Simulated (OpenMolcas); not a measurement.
# A workflow on MgH (SMILES [MgH])

We compute the energy (ROHF/pcseg-0), then the energy (CASSCF(5,5)/pcseg-0) of MgH. 

The calculation is run with OpenMolcas 26.06.

**1. The structure to begin with**

MgH has 2 atoms, charge 0, and is taken as a doublet. SMILES: `[MgH]`. The Mg1–H2 distance was set to 2.615 Å, away from the relaxed value.

**2. A single-point energy at ROHF/pcseg-0 (run 1)**

struct.xyz reads:

```xyz
2

Mg    -1.485356     0.487665    -0.771448
H      0.742670    -0.243830     0.385720
```

step1.inp reads:

```
* HMg Hartree-Fock

&GATEWAY
 BasLib = $CurrDir
 Coord = struct.xyz
 Basis = pcseg-0
 Group = NoSym

&SEWARD

&SCF
 UHF
 Spin = 2
 PrOrbitals = 1 1

&RASSCF
 FileOrb = $Project.UnaOrb
 Spin = 2
 Nactel = 1 0 0
 Inactive = 6
 Ras2 = 1
 OutOrbitals = Canonical
 OrbListing = Nothing
```

The basis set pcseg-0 is read from a file made from the Basis Set Exchange's data (not shown).

Started as:

```bash
export MOLCAS_MEM=1860
pymolcas step1.inp > step1.log
```

What it wrote:

```text
--- Start Module: gateway ---
[...]
--- Stop Module: gateway /rc=_RC_ALL_IS_WELL_ ---
[...]
      Basis functions           12
[...]
--- Start Module: scf ---
[...]
       Convergence after  13 Iterations
[...]
::    Total SCF energy                               -199.8396768789
[...]
      Total spin, S                                     0.5375404666
[...]
--- Stop Module: scf /rc=_RC_ALL_IS_WELL_ ---
--- Start Module: rasscf ---
[...]
      Number of active orbitals                  1
[...]
      Spin quantum number                      0.5
[...]
      Active orbitals                            1
[...]
      Number of CSFs                             1
[...]
      Number of root(s) required                 1
[...]
      Convergence after 11 iterations
[...]
      printout of CI-coefficients larger than  0.05 for root  1
      energy=    -199.833813
      conf/sym  1     Coeff  Weight
             1  u   1.00000 1.00000
      Natural orbitals and occupation numbers for root  1
      sym 1:   1.000000
      ************************************************************************************************************************
      *                                                    Final results                                                     *
[...]
::    RASSCF root number  1 Total energy:   -199.83381310
[...]
      Total electronic charge=   13.000000
      Total            charge=   -0.000000
[...]
      Dipole Moment (debye):
      Origin of the operator (angstrom)=   -1.3955    0.4582   -0.7248
                   X= -2.9841E-01               Y=  9.7974E-02               Z= -1.5499E-01           Total=  3.5024E-01
      Quadrupole Moment (debye*angstrom):
[...]
--- Stop Module: rasscf /rc=_RC_ALL_IS_WELL_ ---
[...]
```

It took 2 s on 1 thread of Arm Neoverse V2, shared host; peak memory 0.37 GiB.

**3. The energy at CASSCF(5,5)/pcseg-0 (run 2)**

struct.xyz is that of step 2.

step2.inp reads:

```
* HMg CASSCF
&GATEWAY
BasLib = $CurrDir
Coord = struct.xyz
Basis = pcseg-0
Group = NoSym
&SEWARD
&RASSCF
FileOrb = $CurrDir/step1.RasOrb
Alter = 1
1 5 10
Spin = 2
Nactel = 5 0 0
Inactive = 4
Ras2 = 5
OrbListing = Nothing
```

Started as:

```bash
export MOLCAS_MEM=1860
pymolcas step2.inp > step2.log
```

What it wrote:

```text
--- Start Module: gateway ---

                                              &GATEWAY

                       available to each process: 1.9 GB of memory, 1 thread

 Basis Set     1 Label: MG.PCSEG-0
 Basis set is read from library:.
 basistype.tbl is not found

 Basis Set     2 Label: H.PCSEG-0
 Basis set is read from library:.
 basistype.tbl is not found

++    Symmetry information:
      ---------------------

                    Character Table for C1

                             E
                    a        1  x, y, xy, Rz, z, xz, Ry, yz, Rx, I
--

++    Basis set information:
      ----------------------

      Basis set label: MG.PCSEG-0.........

      Electronic valence basis set:
      ------------------
      Associated Effective Charge  12.000000 au
      Associated Actual Charge     12.000000 au
      Nuclear Model: Point charge

      Shell  nPrim  nBasis  Cartesian Spherical Contaminant
         s       9       4        X
         p       5       2        X

      Basis set label: H.PCSEG-0.........

      Electronic valence basis set:
      ------------------
      Associated Effective Charge   1.000000 au
      Associated Actual Charge      1.000000 au
      Nuclear Model: Point charge

      Shell  nPrim  nBasis  Cartesian Spherical Contaminant
         s       3       2        X
--

[... 61 lines left out ...]
      Nuclear repulsion energy =    2.42834710
[... 76 lines left out ...]
 ###    WARNING: Large orbital rotation.                                     ###
[... 3 lines left out ...]
 ###    WARNING: Large orbital rotation.                                     ###
[... 3 lines left out ...]
 ###    WARNING: Large orbital rotation.                                     ###
[... 3 lines left out ...]
 ###    WARNING: Large orbital rotation.                                     ###
[... 3 lines left out ...]
 ###    WARNING: Large orbital rotation.                                     ###
[... 7 lines left out ...]
 ###    ERROR: Rasscf energy diverges.                                       ###
[... 15 lines left out ...]
      Note: transformation to natural orbitals
      has been made, which may change the order of the CSFs.

      printout of CI-coefficients larger than  0.05 for root  1
      energy=    -188.638954
      conf/sym  11111     Coeff  Weight
             5  2200u  -0.09935 0.00987
            17  2uu0d  -0.08319 0.00692
            23  2u0du   0.18738 0.03511
[... 8 lines of this table left out ...]
            73  u0022  -0.07366 0.00543

      Natural orbitals and occupation numbers for root  1
      sym 1:   1.999982   0.000002   0.000017   1.000000   1.999999

      ************************************************************************************************************************
      *                                                    Final results                                                     *
      ************************************************************************************************************************

      Average orbitals are written to the RASORB file
 ###############################################################################
 ###    Location: get_dArray                                                 ###
 ###    Data not defined: Last energies                                      ###
 ###############################################################################

--- Stop Module: rasscf /rc=-6 ---

.########################.
.# Non-zero return code #.
.########################.

    Timing: Wall=1.06 User=0.83 System=0.21
```

It took 1.2 s on 1 thread of Arm Neoverse V2, shared host; peak memory 0.37 GiB.

The program broke off before the end.

**4. Outcome**

| quantity | value |
| --- | --- |
| run 1, ROHF/pcseg-0: total energy | -199.83381 Eh |
| run 1, ROHF/pcseg-0: dipole moment | 0.35 D |
| run 2, CASSCF(5,5)/pcseg-0 | no result (stopped) |

What this shows: 1 of the 2 runs did not end normally.
